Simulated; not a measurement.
CH6NPS, SMILES `NCSP`. The species carries charge 0 and has multiplicity 1.

| atom | x (Å) | y (Å) | z (Å) |
| --- | --- | --- | --- |
| N1 | 1.6086 | -0.3329 | -0.4386 |
| C2 | 0.6289 | -0.9361 | 0.3982 |
| S3 | -1.1561 | -0.7112 | -0.0589 |
| P4 | -1.2597 | 1.3739 | 0.1615 |
| H5 | 1.5588 | 0.6774 | -0.3927 |
| H6 | 1.4993 | -0.6132 | -1.4047 |
| H7 | 0.7520 | -0.5837 | 1.4221 |
| H8 | 0.7426 | -2.0222 | 0.3975 |
| H9 | -2.4319 | 1.4583 | 0.9563 |
| H10 | -1.9424 | 1.6898 | -1.0410 |

(1) What are the harmonic wavenumbers in cm⁻¹ at PBE0-D4/def2-TZVP (finite differences of forces, unscaled)? (An estimate is asked.)

(2) Is this a minimum?

(3) Give the ideal-gas thermochemistry at 298.15 K and 1 bar (rigid rotor, harmonic oscillator; point group C1, symmetry number 1).

(4) And at 400, 500, 600, 800 and 1000 K?

## Answers

(1) Computed: 89, 141, 196, 356, 396, 508, 632, 789, 799, 835, 846, 1128, 1145, 1153, 1299, 1379, 1465, 1667, 2406, 2411, 3081, 3141, 3529, 3616.

(2) Yes, all 24 modes are real.

(3) Zero-point energy 197.4 kJ/mol; H(298) − E = 216.3 kJ/mol; entropy 329.5 J/(mol·K), of which translation 165.7, rotation 110.3, vibration 53.6; G(298) − E = 118.0 kJ/mol. Modes under 100 cm⁻¹ are hindered rotations or soft bends, so the harmonic entropy is rough.

(4) 
```tsv
T (K)	H − E (kJ/mol)	S (J/mol/K)	G − E (kJ/mol)
400	226.9	359.9	82.9
500	239.0	386.9	45.5
600	252.5	411.6	5.6
800	283.0	455.3	-81.2
1000	316.8	493.0	-176.1
```

Wall times of runs on this molecule (10 atoms): PBE0-D4/def2-TZVP relaxation, 50 s; PBE0-D4/def2-TZVP vibrational analysis, 3.3 min. They ran on 2 threads of Arm Neoverse V1. The hosts were shared, and the program was a development build.
